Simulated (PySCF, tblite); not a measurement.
# ClHSSi: diradical character

Aim: compute the diradical character of ClHSSi (`S[Si]Cl`).

Programs: tblite 0.8.0 and PySCF 2.14.0, with routines of our own; each step states its level. All values are computed. Atoms count from 0.

### Step 1. The system as given

4 atoms, charge 0, high-spin multiplicity 3; geometry from: distance geometry.

### Step 2. Relaxing the molecule with GFN2-xTB, multiplicity 3

The job: settings as JSON, then the geometry in Å.

```
{"job": {"kind": "relax", "method": "GFN2-xTB"}, "charge": 0, "multiplicity": 3}
Si     0.703900     0.817600     0.152400
Cl     2.351800    -0.408800    -0.198500
S     -1.015800    -0.437300     0.443000
H     -2.039900     0.028500    -0.396900
```

Run with:

```
> OMP_NUM_THREADS=1 python exch_run.py task.json out
```

The driver reads the jobs from task.json and runs them one after another.

Output:

```text
step      E/eV     max force
  0    -271.27033    1.638
  1    -271.33058    1.149
  2    -271.36508    0.971
  3    -271.37982    0.309
  4    -271.38373    0.277
  5    -271.41156    0.353
  6    -271.41508    0.331
  7    -271.42250    0.193
  8    -271.42488    0.107
  9    -271.42546    0.087
 10    -271.42599    0.084
 11    -271.42698    0.111
 12    -271.42852    0.162
 13    -271.43080    0.203
 14    -271.43289    0.191
 15    -271.43422    0.112
 16    -271.43473    0.065
 17    -271.43498    0.084
 18    -271.43563    0.124
 19    -271.43674    0.168
 20    -271.43881    0.246
 21    -271.44162    0.270
 22    -271.44523    0.182
 23    -271.44740    0.121
 24    -271.44800    0.065
 25    -271.44829    0.090
 26    -271.44848    0.040
 27    -271.44853    0.008
```

Step by step:

```tsv
step	energy from step 0 (eV)	largest force (eV/Å)
0	0.0000	1.6385
1	-0.0602	1.1489
2	-0.0947	0.9709
3	-0.1095	0.3091
4	-0.1134	0.2767
5	-0.1412	0.3534
6	-0.1447	0.3313
7	-0.1522	0.1927
8	-0.1545	0.1070
9	-0.1551	0.0870
10	-0.1557	0.0843
11	-0.1567	0.1113
12	-0.1582	0.1624
13	-0.1605	0.2025
14	-0.1626	0.1910
15	-0.1639	0.1122
16	-0.1644	0.0655
17	-0.1646	0.0840
18	-0.1653	0.1241
19	-0.1664	0.1681
20	-0.1685	0.2456
21	-0.1713	0.2699
22	-0.1749	0.1823
23	-0.1771	0.1214
24	-0.1777	0.0648
25	-0.1780	0.0897
26	-0.1782	0.0403
27	-0.1782	0.0075
```

Close pairs (by a distance rule), those that changed most:

```tsv
bond	before (Å)	after (Å)	change (Å)
S2–H3	1.404	1.335	-0.069
Si0–S2	2.149	2.186	+0.037
Si0–Cl1	2.084	2.058	-0.026
```

The end geometry stands in the next job.

### Step 3. Optimising the geometry at PBE0-D3(BJ)/def2-SVP, multiplicity 3

The job: settings as JSON, then the geometry in Å.

```
{"job": {"kind": "geom", "xc": "PBE0", "basis": "def2-SVP", "d3": "d3bj", "grid": 1, "mult": 3}, "charge": 0, "multiplicity": 3}
Si     0.693204     0.734485     0.322993
Cl     2.283492    -0.351588    -0.401992
S     -1.200944    -0.318511     0.609155
H     -1.755284    -0.054840    -0.575864
```

Output:

```text
step   0  E = -1147.69325581  max force = 0.018028
step   1  E = -1147.69448455  max force = 0.006952
step   2  E = -1147.69469926  max force = 0.000999
step   3  E = -1147.69471363  max force = 0.000604
step   4  E = -1147.69471503  max force = 0.000805
step   5  E = -1147.69470729  max force = 0.001102
step   6  E = -1147.69471197  max force = 0.001048
step   7  E = -1147.69471453  max force = 0.000957
step   8  E = -1147.69471743  max force = 0.000844
step   9  E = -1147.69471999  max force = 0.000735
step  10  E = -1147.69472223  max force = 0.000632
step  11  E = -1147.69472417  max force = 0.000551
step  12  E = -1147.69472580  max force = 0.000511
step  13  E = -1147.69472714  max force = 0.000470
step  14  E = -1147.69472819  max force = 0.000426
step  15  E = -1147.69472896  max force = 0.000379
step  16  E = -1147.69472946  max force = 0.000330
optimisation converged
```

It took 41 s on 1 thread of Arm Neoverse N1, shared host; peak memory 0.27 GiB.

Along the way:

```tsv
step	energy from step 0 (eV)	largest force component (eV/Å)
0	0.0000	0.9270
1	-0.0334	0.3575
2	-0.0393	0.0514
3	-0.0397	0.0311
4	-0.0397	0.0414
5	-0.0395	0.0567
6	-0.0396	0.0539
7	-0.0397	0.0492
8	-0.0398	0.0434
9	-0.0398	0.0378
10	-0.0399	0.0325
11	-0.0400	0.0283
12	-0.0400	0.0263
13	-0.0400	0.0242
14	-0.0401	0.0219
15	-0.0401	0.0195
16	-0.0401	0.0170
```

Close pairs (by a distance rule), those that changed most:

```tsv
bond	before (Å)	after (Å)	change (Å)
Si0–S2	2.186	2.123	-0.063
S2–H3	1.335	1.358	+0.023
Si0–Cl1	2.058	2.077	+0.019
```

The end geometry stands in the next job.

```tsv
at the end point	value
point group (found at 0.08 Å tolerance)	C1
dipole moment (D)	n/a
⟨S²⟩	2.004
```

### Step 4. Geometry optimisation at PBE0-D3(BJ)/def2-SVP, multiplicity 1 (broken symmetry allowed)

The job: settings as JSON, then the geometry in Å.

```
{"job": {"kind": "geom", "xc": "PBE0", "basis": "def2-SVP", "d3": "d3bj", "grid": 1, "mult": 1, "from_first": true, "bs": true}, "charge": 0, "multiplicity": 1}
Si     0.643269     0.720500     0.312063
Cl     2.288359    -0.181644    -0.578173
S     -1.135238    -0.372893     0.698912
H     -1.775923    -0.156417    -0.478511
```

Output:

```text
step   0  E = -1147.73035986  max force = 0.041062
step   1  E = -1147.73920363  max force = 0.021019
step   2  E = -1147.74341952  max force = 0.004862
step   3  E = -1147.74730515  max force = 0.009036
step   4  E = -1147.75835054  max force = 0.009304
step   5  E = -1147.75928808  max force = 0.004465
step   6  E = -1147.76161796  max force = 0.004231
step   7  E = -1147.76169264  max force = 0.001675
step   8  E = -1147.76170984  max force = 0.000271
step   9  E = -1147.76170939  max force = 0.000385
optimisation converged
```

It took 30 s on 1 thread of Arm Neoverse N1, shared host; peak memory 0.27 GiB.

Along the way:

```tsv
step	energy from step 0 (eV)	largest force component (eV/Å)
0	0.0000	2.1115
1	-0.2407	1.0808
2	-0.3554	0.2500
3	-0.4611	0.4646
4	-0.7617	0.4784
5	-0.7872	0.2296
6	-0.8506	0.2176
7	-0.8526	0.0861
8	-0.8531	0.0139
9	-0.8531	0.0198
```

Distances of close pairs at the start and the end, largest changes first:

```tsv
bond	before (Å)	after (Å)	change (Å)
Si0–S2	2.123	2.154	+0.030
Si0–Cl1	2.077	2.106	+0.030
S2–H3	1.358	1.353	-0.005
```

Final coordinates:

```tsv
atom	x (Å)	y (Å)	z (Å)
Si0	0.77739	0.66863	0.85332
Cl1	1.65879	-0.18070	-0.86106
S2	-1.27778	0.09283	0.56633
H3	-1.13793	-0.57121	-0.60430
```

```tsv
at the end point	value
point group (found at 0.08 Å tolerance)	Cs
dipole moment (D)	n/a
⟨S²⟩	0.000
```

### Step 5. Diradical character: CASSCF and SC-NEVPT2/def2-TZVP (2,2), geometry of multiplicity 3

The job: settings as JSON, then the geometry in Å.

```
{"job": {"kind": "cas", "basis": "def2-TZVP", "active": "magnetic"}, "charge": 0, "high_spin_multiplicity": 3}
Si     0.643269     0.720500     0.312063
Cl     2.288359    -0.181644    -0.578173
S     -1.135238    -0.372893     0.698912
H     -1.775923    -0.156417    -0.478511
```

Method: CASSCF and SC-NEVPT2/def2-TZVP spin states, gas phase.

Output:

```text
start orbitals: natural orbitals of the high-spin HF determinant (converged)
active space: 2 electrons in 2 orbitals, 23 closed; orbitals optimised for multiplicities 3 1
macro   0  E = -1146.5902038479  dE =  0.000e+00  |g| = 1.372e-01
macro   1  E = -1146.5933321547  dE = -3.128e-03  |g| = 4.149e-02
macro   2  E = -1146.5939990222  dE = -6.669e-04  |g| = 2.087e-02
macro   3  E = -1146.5940873136  dE = -8.829e-05  |g| = 7.975e-03
macro   4  E = -1146.5941053107  dE = -1.800e-05  |g| = 2.871e-03
macro   5  E = -1146.5941068444  dE = -1.534e-06  |g| = 1.069e-03
macro   6  E = -1146.5941070398  dE = -1.955e-07  |g| = 3.760e-04
macro   7  E = -1146.5941070618  dE = -2.191e-08  |g| = 1.334e-04
CASSCF converged, mean energy = -1146.5941070618
2S+1 = 3  root 0  E(CAS) = -1146.57537569  E(NEVPT2) = -1147.00389128  occupations 1.000 1.000
2S+1 = 1  root 0  E(CAS) = -1146.61283844  E(NEVPT2) = -1147.05023611  occupations 1.862 0.138
2S+1 = 1  root 1  E(CAS) = -1146.43907181  E(NEVPT2) = -1146.94846053  occupations 1.020 0.980
2S+1 = 1  root 2  E(CAS) = -1146.34419954  E(NEVPT2) = -1146.84561711  occupations 1.862 0.138
D(spin-spin) = -0.2376 cm-1, E/D = 0.116
D(spin-orbit) = -0.0414 cm-1, D(total) = -0.2169 cm-1, E/D = 0.074
```

It took 6.8 s on 1 thread of Arm Neoverse N1, shared host; peak memory 0.33 GiB.

Key values:

```tsv
quantity	value
low less high spin (NEVPT2)	-29.1 kcal/mol
diradical index y0	0.14
zero-field D	-0.217 cm⁻¹
```

Mulliken spin populations of the high-spin state:

```tsv
atom	value (e)
Si0	1.82
Cl1	0.08
S2	0.09
H3	0.01
```

Orbitals, density, ELF and potential are computed afterwards from the orbital file.

The spin density lies nearest to Si0 83 %; Cl1 7 %; S2 7 %.

### Step 6. Diradical character: CASSCF and SC-NEVPT2/def2-TZVP (2,2), geometry of multiplicity 3

The job: settings as JSON, then the geometry in Å.

```
{"job": {"kind": "cas", "basis": "def2-TZVP", "active": "natural", "max": 4, "thr": 0.006, "orbitals": "high"}, "charge": 0, "high_spin_multiplicity": 3}
Si     0.643269     0.720500     0.312063
Cl     2.288359    -0.181644    -0.578173
S     -1.135238    -0.372893     0.698912
H     -1.775923    -0.156417    -0.478511
```

With the program's defaults for keys left out, this is: CASSCF and SC-NEVPT2/def2-TZVP spin states, gas phase.

Output:

```text
start orbitals: natural orbitals of the high-spin HF determinant (converged)
active space: 2 electrons in 2 orbitals, 23 closed; orbitals optimised for multiplicities 3
macro   0  E = -1146.5788409028  dE =  0.000e+00  |g| = 1.706e-02
macro   1  E = -1146.5789783117  dE = -1.374e-04  |g| = 8.506e-03
macro   2  E = -1146.5790362091  dE = -5.790e-05  |g| = 4.712e-03
macro   3  E = -1146.5790419402  dE = -5.731e-06  |g| = 2.308e-03
macro   4  E = -1146.5790434454  dE = -1.505e-06  |g| = 7.482e-04
macro   5  E = -1146.5790435679  dE = -1.225e-07  |g| = 3.024e-04
macro   6  E = -1146.5790435938  dE = -2.588e-08  |g| = 8.746e-05
CASSCF converged, mean energy = -1146.5790435938
2S+1 = 3  root 0  E(CAS) = -1146.57904359  E(NEVPT2) = -1147.00670104  occupations 1.000 1.000
2S+1 = 1  root 0  E(CAS) = -1146.60080320  E(NEVPT2) = -1147.04642539  occupations 1.872 0.128
2S+1 = 1  root 1  E(CAS) = -1146.46279122  E(NEVPT2) = -1146.95443191  occupations 1.019 0.981
2S+1 = 1  root 2  E(CAS) = -1146.36359565  E(NEVPT2) = -1146.85288530  occupations 1.872 0.128
D(spin-spin) = -0.2094 cm-1, E/D = 0.185
D(spin-orbit) = -0.1250 cm-1, D(total) = -0.1469 cm-1, E/D = 0.253
```

It took 3.8 s on 1 thread of Arm Neoverse N1, shared host; peak memory 0.33 GiB.

J and the spin gap of this run are not to be taken as properties: the orbitals were optimised for multiplicity 3 alone, so the other state lies too high.

### Step 7. Diradical character: HF/def2-TZVP, geometry of multiplicity 3

The job: settings as JSON, then the geometry in Å.

```
{"job": {"kind": "bs", "xc": "HF", "basis": "def2-TZVP", "rks": true, "grid": 1}, "charge": 0, "high_spin_multiplicity": 3}
Si     0.643269     0.720500     0.312063
Cl     2.288359    -0.181644    -0.578173
S     -1.135238    -0.372893     0.698912
H     -1.775923    -0.156417    -0.478511
```

Method: HF/def2-TZVP high-spin, broken-symmetry and restricted single points, gas phase.

Output:

```text
high-spin state, multiplicity 3
final grid: 40792 points
cycle   1  E = -1146.5131038560  dE =  1.651e-01  |g| = 2.468e-01  |ddm| = 1.475e+00
cycle   2  E = -1146.5656604471  dE = -5.256e-02  |g| = 1.230e-01  |ddm| = 5.067e-01
cycle   3  E = -1146.5771864903  dE = -1.153e-02  |g| = 4.309e-02  |ddm| = 1.444e-01
cycle   4  E = -1146.5809361983  dE = -3.750e-03  |g| = 1.621e-02  |ddm| = 1.278e-01
cycle   5  E = -1146.5816630815  dE = -7.269e-04  |g| = 8.113e-03  |ddm| = 5.163e-02
cycle   6  E = -1146.5818777009  dE = -2.146e-04  |g| = 4.406e-03  |ddm| = 2.521e-02
cycle   7  E = -1146.5819602540  dE = -8.255e-05  |g| = 1.846e-03  |ddm| = 1.977e-02
cycle   8  E = -1146.5819725014  dE = -1.225e-05  |g| = 8.588e-04  |ddm| = 7.330e-03
cycle   9  E = -1146.5819751652  dE = -2.664e-06  |g| = 3.283e-04  |ddm| = 3.431e-03
cycle  10  E = -1146.5819755472  dE = -3.820e-07  |g| = 1.101e-04  |ddm| = 1.311e-03
cycle  11  E = -1146.5819755833  dE = -3.603e-08  |g| = 4.885e-05  |ddm| = 3.617e-04
cycle  12  E = -1146.5819755899  dE = -6.631e-09  |g| = 2.202e-05  |ddm| = 1.452e-04
converged SCF energy = -1146.5819755899

broken-symmetry state, M_S = 0, start: spins of the second site flipped
final grid: 21520 points
cycle   1  E = -1146.5885510256  dE = -2.860e-02  |g| = 5.462e-02  |ddm| = 2.727e-01
cycle   2  E = -1146.5974238788  dE = -8.873e-03  |g| = 3.187e-02  |ddm| = 1.451e-01
cycle   3  E = -1146.6025887385  dE = -5.165e-03  |g| = 1.520e-02  |ddm| = 1.605e-01
cycle   4  E = -1146.6035738631  dE = -9.851e-04  |g| = 9.465e-03  |ddm| = 6.153e-02
cycle   5  E = -1146.6041200196  dE = -5.462e-04  |g| = 3.611e-03  |ddm| = 6.711e-02
cycle   6  E = -1146.6041923628  dE = -7.234e-05  |g| = 1.461e-03  |ddm| = 2.641e-02
cycle   7  E = -1146.6042014670  dE = -9.104e-06  |g| = 5.978e-04  |ddm| = 9.109e-03
cycle   8  E = -1146.6042029669  dE = -1.500e-06  |g| = 2.398e-04  |ddm| = 4.094e-03
cycle   9  E = -1146.6042031001  dE = -1.332e-07  |g| = 1.295e-04  |ddm| = 5.474e-04
cycle  10  E = -1146.6042031580  dE = -5.788e-08  |g| = 5.581e-05  |ddm| = 4.883e-04
cycle  11  E = -1146.6042031685  dE = -1.048e-08  |g| = 2.335e-05  |ddm| = 2.178e-04
cycle  12  E = -1146.6042031702  dE = -1.689e-09  |g| = 1.099e-05  |ddm| = 7.631e-05
converged SCF energy = -1146.6042031702

<S^2> high spin = 2.0117, broken symmetry = 0.5204
E(HS) - E(BS) = 4878.39 cm-1
J_noodleman = -4878.39 cm-1
J_unprojected = -2439.19 cm-1
J_yamaguchi = -3271.26 cm-1

restricted closed-shell singlet
final grid: 21520 points
cycle   1  E = -1146.5960964666  dE = -9.174e-03  |g| = 4.010e-02  |ddm| = 4.075e-01
cycle   2  E = -1146.5969392323  dE = -8.428e-04  |g| = 1.512e-02  |ddm| = 9.144e-02
cycle   3  E = -1146.5970995417  dE = -1.603e-04  |g| = 7.034e-03  |ddm| = 2.957e-02
cycle   4  E = -1146.5971473778  dE = -4.784e-05  |g| = 1.798e-03  |ddm| = 1.895e-02
cycle   5  E = -1146.5971508164  dE = -3.439e-06  |g| = 7.647e-04  |ddm| = 4.279e-03
cycle   6  E = -1146.5971514749  dE = -6.585e-07  |g| = 2.695e-04  |ddm| = 2.158e-03
cycle   7  E = -1146.5971516110  dE = -1.361e-07  |g| = 1.286e-04  |ddm| = 1.034e-03
cycle   8  E = -1146.5971516528  dE = -4.177e-08  |g| = 5.729e-05  |ddm| = 6.506e-04
cycle   9  E = -1146.5971516613  dE = -8.476e-09  |g| = 1.730e-05  |ddm| = 3.529e-04
converged SCF energy = -1146.5971516613
```

It took 4 s on 1 thread of Arm Neoverse N1, shared host; peak memory 0.33 GiB.

Key values:

```tsv
quantity	value
J (Yamaguchi)	-3271 cm⁻¹
low less high spin, projected	-18.8 kcal/mol
closed shell less high spin (no spin gap: the broken-symmetry state lies far lower)	-9.5 kcal/mol
```

### Step 8. Diradical character: PBE/def2-TZVP, geometry of multiplicity 3

The job: settings as JSON, then the geometry in Å.

```
{"job": {"kind": "bs", "xc": "PBE", "basis": "def2-TZVP", "rks": true, "grid": 1}, "charge": 0, "high_spin_multiplicity": 3}
Si     0.643269     0.720500     0.312063
Cl     2.288359    -0.181644    -0.578173
S     -1.135238    -0.372893     0.698912
H     -1.775923    -0.156417    -0.478511
```

With the program's defaults for keys left out, this is: PBE/def2-TZVP high-spin, broken-symmetry and restricted single points, gas phase.

Output:

```text
high-spin state, multiplicity 3
final grid: 21520 points
cycle   1  E = -1147.9942958117  dE = -3.591e-02  |g| = 8.083e-02  |ddm| = 3.770e-01
cycle   2  E = -1147.9817760661  dE =  1.252e-02  |g| = 1.574e-01  |ddm| = 3.034e-01
cycle   3  E = -1147.9990524178  dE = -1.728e-02  |g| = 1.340e-02  |ddm| = 1.809e-01
cycle   4  E = -1147.9991127759  dE = -6.036e-05  |g| = 8.000e-03  |ddm| = 2.231e-02
cycle   5  E = -1147.9991444700  dE = -3.169e-05  |g| = 3.102e-03  |ddm| = 1.087e-02
cycle   6  E = -1147.9991512038  dE = -6.734e-06  |g| = 8.118e-04  |ddm| = 4.180e-03
cycle   7  E = -1147.9991516066  dE = -4.028e-07  |g| = 2.836e-04  |ddm| = 1.353e-03
cycle   8  E = -1147.9991516597  dE = -5.305e-08  |g| = 6.984e-05  |ddm| = 3.412e-04
cycle   9  E = -1147.9991516628  dE = -3.107e-09  |g| = 3.515e-05  |ddm| = 1.156e-04
converged SCF energy = -1147.9991516628

broken-symmetry state, M_S = 0, start: spins of the second site flipped
final grid: 21520 points
cycle   1  E = -1148.0307801098  dE = -4.314e-02  |g| = 8.422e-02  |ddm| = 9.189e-01
cycle   2  E = -1148.0302951955  dE =  4.849e-04  |g| = 1.005e-01  |ddm| = 2.360e-01
cycle   3  E = -1148.0361952527  dE = -5.900e-03  |g| = 3.123e-02  |ddm| = 1.356e-01
cycle   4  E = -1148.0370633132  dE = -8.681e-04  |g| = 1.092e-02  |ddm| = 6.510e-02
cycle   5  E = -1148.0373431681  dE = -2.799e-04  |g| = 6.647e-03  |ddm| = 4.642e-02
cycle   6  E = -1148.0375567419  dE = -2.136e-04  |g| = 4.558e-03  |ddm| = 5.125e-02
cycle   7  E = -1148.0377101520  dE = -1.534e-04  |g| = 3.218e-03  |ddm| = 5.352e-02
cycle   8  E = -1148.0378184812  dE = -1.083e-04  |g| = 1.558e-03  |ddm| = 5.917e-02
cycle   9  E = -1148.0378719647  dE = -5.348e-05  |g| = 9.710e-04  |ddm| = 6.200e-02
cycle  10  E = -1148.0378765848  dE = -4.620e-06  |g| = 5.371e-04  |ddm| = 1.204e-02
cycle  11  E = -1148.0378795468  dE = -2.962e-06  |g| = 2.133e-04  |ddm| = 2.422e-02
cycle  12  E = -1148.0378796253  dE = -7.853e-08  |g| = 1.181e-04  |ddm| = 1.609e-03
cycle  13  E = -1148.0378796556  dE = -3.035e-08  |g| = 4.157e-05  |ddm| = 1.606e-03
cycle  14  E = -1148.0378796570  dE = -1.369e-09  |g| = 1.062e-05  |ddm| = 1.110e-04
converged SCF energy = -1148.0378796570

<S^2> high spin = 2.0039, broken symmetry = 0.0000
E(HS) - E(BS) = 8499.81 cm-1
J_noodleman = -8499.81 cm-1
J_unprojected = -4249.91 cm-1
J_yamaguchi = -4241.63 cm-1

restricted closed-shell singlet
final grid: 21520 points
cycle   1  E = -1148.0295606004  dE = -1.113e-03  |g| = 1.650e-01  |ddm| = 6.088e-01
cycle   2  E = -1148.0164827234  dE =  1.308e-02  |g| = 2.662e-01  |ddm| = 4.072e-01
cycle   3  E = -1148.0372635314  dE = -2.078e-02  |g| = 3.988e-02  |ddm| = 2.481e-01
cycle   4  E = -1148.0378487770  dE = -5.852e-04  |g| = 1.000e-02  |ddm| = 7.759e-02
cycle   5  E = -1148.0378773337  dE = -2.856e-05  |g| = 2.615e-03  |ddm| = 1.119e-02
cycle   6  E = -1148.0378791106  dE = -1.777e-06  |g| = 1.280e-03  |ddm| = 4.896e-03
cycle   7  E = -1148.0378796397  dE = -5.291e-07  |g| = 2.228e-04  |ddm| = 1.774e-03
cycle   8  E = -1148.0378796533  dE = -1.360e-08  |g| = 9.913e-05  |ddm| = 3.981e-04
cycle   9  E = -1148.0378796568  dE = -3.507e-09  |g| = 2.593e-05  |ddm| = 1.882e-04
converged SCF energy = -1148.0378796568
```

Run time: 16 s. Hardware: 1 thread of Arm Neoverse N1, shared host; peak memory 0.34 GiB.

The broken-symmetry state collapsed to a closed shell, so its J has no meaning.

From this job:

```tsv
quantity	value
closed shell less high spin	-24.3 kcal/mol
```

### Step 9. Diradical character: M06-2X/def2-TZVP, geometry of multiplicity 3

The job: settings as JSON, then the geometry in Å.

```
{"job": {"kind": "bs", "xc": "M06-2X", "basis": "def2-TZVP", "rks": true, "grid": 2}, "charge": 0, "high_spin_multiplicity": 3}
Si     0.643269     0.720500     0.312063
Cl     2.288359    -0.181644    -0.578173
S     -1.135238    -0.372893     0.698912
H     -1.775923    -0.156417    -0.478511
```

Method: M06-2X/def2-TZVP high-spin, broken-symmetry and restricted single points, gas phase.

Output:

```text
high-spin state, multiplicity 3
final grid: 40792 points
cycle   1  E = -1148.4452497912  dE = -2.006e-02  |g| = 4.439e-02  |ddm| = 2.570e-01
cycle   2  E = -1148.4463180231  dE = -1.068e-03  |g| = 2.344e-02  |ddm| = 9.785e-02
cycle   3  E = -1148.4466585694  dE = -3.405e-04  |g| = 1.046e-02  |ddm| = 3.162e-02
cycle   4  E = -1148.4467245449  dE = -6.598e-05  |g| = 2.020e-03  |ddm| = 1.129e-02
cycle   5  E = -1148.4467296324  dE = -5.088e-06  |g| = 7.293e-04  |ddm| = 4.590e-03
cycle   6  E = -1148.4467305386  dE = -9.062e-07  |g| = 2.520e-04  |ddm| = 2.083e-03
cycle   7  E = -1148.4467307106  dE = -1.719e-07  |g| = 1.209e-04  |ddm| = 8.609e-04
cycle   8  E = -1148.4467307422  dE = -3.167e-08  |g| = 5.000e-05  |ddm| = 3.865e-04
cycle   9  E = -1148.4467307476  dE = -5.348e-09  |g| = 1.746e-05  |ddm| = 1.629e-04
converged SCF energy = -1148.4467307476

broken-symmetry state, M_S = 0, start: spins of the second site flipped
final grid: 40792 points
cycle   1  E = -1148.4656881790  dE = -3.340e-02  |g| = 5.436e-02  |ddm| = 4.273e-01
cycle   2  E = -1148.4759330706  dE = -1.024e-02  |g| = 3.051e-02  |ddm| = 2.130e-01
cycle   3  E = -1148.4801869383  dE = -4.254e-03  |g| = 2.547e-02  |ddm| = 1.306e-01
cycle   4  E = -1148.4837614940  dE = -3.575e-03  |g| = 1.537e-02  |ddm| = 1.528e-01
cycle   5  E = -1148.4856368070  dE = -1.875e-03  |g| = 1.047e-02  |ddm| = 1.192e-01
cycle   6  E = -1148.4867563818  dE = -1.120e-03  |g| = 7.408e-03  |ddm| = 1.031e-01
cycle   7  E = -1148.4874756999  dE = -7.193e-04  |g| = 4.987e-03  |ddm| = 1.039e-01
cycle   8  E = -1148.4877631020  dE = -2.874e-04  |g| = 3.166e-03  |ddm| = 6.595e-02
cycle   9  E = -1148.4879366800  dE = -1.736e-04  |g| = 1.931e-03  |ddm| = 7.183e-02
cycle  10  E = -1148.4879681553  dE = -3.148e-05  |g| = 8.630e-04  |ddm| = 2.604e-02
cycle  11  E = -1148.4879807006  dE = -1.255e-05  |g| = 4.113e-04  |ddm| = 2.515e-02
cycle  12  E = -1148.4879813678  dE = -6.672e-07  |g| = 1.326e-04  |ddm| = 7.418e-03
cycle  13  E = -1148.4879813921  dE = -2.437e-08  |g| = 5.058e-05  |ddm| = 1.204e-03
cycle  14  E = -1148.4879813969  dE = -4.735e-09  |g| = 1.430e-05  |ddm| = 1.807e-04
converged SCF energy = -1148.4879813969

<S^2> high spin = 2.0060, broken symmetry = 0.0000
E(HS) - E(BS) = 9053.47 cm-1
J_noodleman = -9053.47 cm-1
J_unprojected = -4526.74 cm-1
J_yamaguchi = -4513.16 cm-1

restricted closed-shell singlet
final grid: 40792 points
cycle   1  E = -1148.4865470523  dE = -9.533e-03  |g| = 7.458e-02  |ddm| = 3.982e-01
cycle   2  E = -1148.4872992291  dE = -7.522e-04  |g| = 4.978e-02  |ddm| = 9.374e-02
cycle   3  E = -1148.4879484405  dE = -6.492e-04  |g| = 9.259e-03  |ddm| = 4.535e-02
cycle   4  E = -1148.4879766167  dE = -2.818e-05  |g| = 2.734e-03  |ddm| = 1.434e-02
cycle   5  E = -1148.4879806663  dE = -4.050e-06  |g| = 1.047e-03  |ddm| = 4.103e-03
cycle   6  E = -1148.4879813647  dE = -6.984e-07  |g| = 2.363e-04  |ddm| = 2.595e-03
cycle   7  E = -1148.4879813924  dE = -2.765e-08  |g| = 8.185e-05  |ddm| = 4.305e-04
cycle   8  E = -1148.4879813968  dE = -4.435e-09  |g| = 3.037e-05  |ddm| = 2.128e-04
converged SCF energy = -1148.4879813968
```

It took 29 s on 1 thread of Arm Neoverse N1, shared host; peak memory 0.42 GiB.

The broken-symmetry state collapsed to a closed shell, so its J has no meaning.

Key values:

```tsv
quantity	value
closed shell less high spin	-25.9 kcal/mol
```

(Part 1 of 3 ends here.)
